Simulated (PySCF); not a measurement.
Isomers of C5H11P. Method: PBE0-D3(BJ)/def2-SVP geometry optimisation, gas phase (PySCF 2.14.0). One conformer each; no zero-point energy, no entropy. No frequencies were run at this level. Point groups hold within 0.08 Å.

Task: Rank from lowest to highest electronic energy at this level (kcal/mol).
A. `[CH3:1][CH2:2][PH:3][CH:4]1[CH2:5][CH2:6]1` with C1–C2–P3–C4 168°, C2–P3–C4–C5 -64°
B. `[CH2:1]=[CH:2][CH2:3][PH:4][CH2:5][CH3:6]` with C1–C2–C3–P4 -112°, C2–C3–P4–C5 171°, C3–P4–C5–C6 -169°
C. `[CH3:1][CH2:2][P:3]1[CH2:4][CH2:5][CH2:6]1` with C1–C2–P3–C4 161°, C2–P3–C4–C5 -84°, P3–C4–C5–C6 -17°, C4–C5–C6–P3 17°, C2–P3–C6–C5 83°
D. `[CH3:1][CH2:2][CH2:3][P:4]1[CH2:5][CH2:6]1` with C1–C2–C3–P4 -67°, C2–C3–P4–C5 151°

Result: C (0.0), D (1.8), B (9.3), A (10.0).

As drawn, the lowest has a four-membered ring, which the highest lacks; the highest has a three-membered ring, which the lowest lacks. Neighbours under 2.5 kcal/mol apart (CCP1CCC1 and CCCP1CC1; C=CCPCC and CCPC1CC1) can change places with a better method, another conformer or zero-point energy.

```
  SMILES      E (Eh)  E rel (kcal/mol)  dipole (D)  point group     A, B, C (MHz)
CCP1CCC1  -537.88216               0.0        1.31           C1  5118, 1964, 1848
CCCP1CC1  -537.87927               1.8        1.26           C1  5479, 1748, 1572
 C=CCPCC  -537.86731               9.3        1.31           C1  9574, 1092, 1076
CCPC1CC1  -537.86621              10.0        1.35           C1  6960, 1454, 1320
```

Task: How do the relative energies change in single points at PBE0/pcSseg-1 (no added dispersion term) on the same geometries?

Result: 
```
  SMILES  PBE0-D3(BJ)/def2-SVP (kcal/mol)  PBE0/pcSseg-1 (kcal/mol)  shift
CCP1CCC1                              0.0                       0.0    0.0
CCCP1CC1                              1.8                       1.3   -0.5
 C=CCPCC                              9.3                       7.2   -2.1
CCPC1CC1                             10.0                       9.4   -0.6
```

Each column counts from its own lowest isomer. The order is unchanged; the largest shift is 2.1 kcal/mol.

Wall-clock times with 17 atoms in the input: PBE0/pcSseg-1 NMR shielding (4 runs), 13 to 24 s each; PBE0-D3(BJ)/def2-SVP geometry optimisation (4 runs), 24 to 79 s each. They ran on one thread of various AMD EPYC, Arm Neoverse and Intel Xeon processors. Each time covers all that its run computed. The hosts were shared, so the times are rough.
